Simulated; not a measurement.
For antifluorite Na2Se, LDA (PAW) gives:

```
Property                   Value
------------------  ------------
lattice constant a       6.644 Å
cohesive energy     3.08 eV/atom
```

### Question
What does PBE-D3(BJ) (plane waves, PAW) give for the same quantities?

### Answer

- lattice constant a: 6.707 Å (goes up by 0.9 %)
- cohesive energy: 2.91 eV/atom (decreases by 0.17 eV/atom)

Changes are worked out from the printed values.

Unless a cell is named, each level is at its own relaxed cell (LDA 24.44, PBE-D3(BJ) 25.15 Å³/atom).

The program's density-functional and Hartree–Fock values are scalar-relativistic unless marked +SOC, with PAW data made under PBE.
